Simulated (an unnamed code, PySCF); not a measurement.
Dimer: H2S (SMILES S) (first 3 atoms) with H2S (SMILES S); geometry from B3LYP-D3(BJ)/def2-TZVP.
(charge 0, multiplicity 1):
```csv
atom,x (Å),y (Å),z (Å)
S,-0.5316,-0.1702,-0.0467
H,0.1357,0.9816,-0.2242
H,0.5117,-0.9104,-0.4554
S,1.0880,-0.4454,3.6556
H,0.4341,-0.3537,2.4810
H,0.0074,-0.9232,4.2928
```

Monomers are frozen at their geometry in the pair; levels with a basis set take the counterpoise correction.

Correlated levels freeze the cores. CBS: X⁻³ extrapolation of the correlation energy, Hartree–Fock from the larger set.

The values were computed with the unnamed code with Gaussian orbitals; PySCF for the dispersion terms. Values without a source in brackets are computed.

PBE/def2-TZVPPD gives -7.0 kJ/mol for the interaction energy.

Q: Where do these levels fall relative to PBE: PBE-D3(BJ)/def2-TZVPPD, r2SCAN/def2-TZVPPD, PBE0/def2-TZVPPD, wB97M-V/def2-TZVPPD, B2PLYP/def2-TZVPPD, MP2/CBS(aug-cc-pV(T+d)Z, aug-cc-pV(Q+d)Z), MP2/CBS(aug-cc-pV(T+d)Z, aug-cc-pV(Q+d)Z) + ΔCCSD(T)/aug-cc-pV(T+d)Z.

A: PBE-D3(BJ)/def2-TZVPPD -3.1; r2SCAN/def2-TZVPPD 0.7; PBE0/def2-TZVPPD 1.0; wB97M-V/def2-TZVPPD 0.8; B2PLYP/def2-TZVPPD 2.6; MP2/CBS(aug-cc-pV(T+d)Z, aug-cc-pV(Q+d)Z) -1.0; MP2/CBS(aug-cc-pV(T+d)Z, aug-cc-pV(Q+d)Z) + ΔCCSD(T)/aug-cc-pV(T+d)Z 0.1 kJ/mol. 5 of 7 lie above PBE; the widest gap is to PBE-D3(BJ)/def2-TZVPPD.
